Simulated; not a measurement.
## How the enthalpy of formation of rock-salt VC moves with the method

No measured value is used here.

```
level (code)           value (eV/atom)
---------------------  ---------------
LDA                (withheld)
PBE                (withheld)
PBEsol             (withheld)
RPBE               (withheld)
PBE-D4                 -0.534
r²SCAN                 -0.535
r²SCAN-D4              -0.569
r²SCAN+rVV10           -0.566
HSE06-D3(BJ)           -0.565
PBE0                   -0.532
PBE0-D3(BJ)            -0.571
r²SCAN0                -0.576
```

**Question.** Some entries are withheld; supply them.

**Answer.** 
- LDA, value (eV/atom): -0.543
- PBE, value (eV/atom): -0.435
- PBEsol, value (eV/atom): -0.523
- RPBE, value (eV/atom): -0.388

HSE06-D3(BJ), PBE0, PBE0-D3(BJ), r²SCAN0: the run has no spin polarisation, so it can have missed a magnetic state. Each level is taken at its own relaxed cell. Cutoffs and k meshes differ between the levels. The program's density-functional and Hartree–Fock values are scalar-relativistic unless marked +SOC, with PAW data made under PBE.
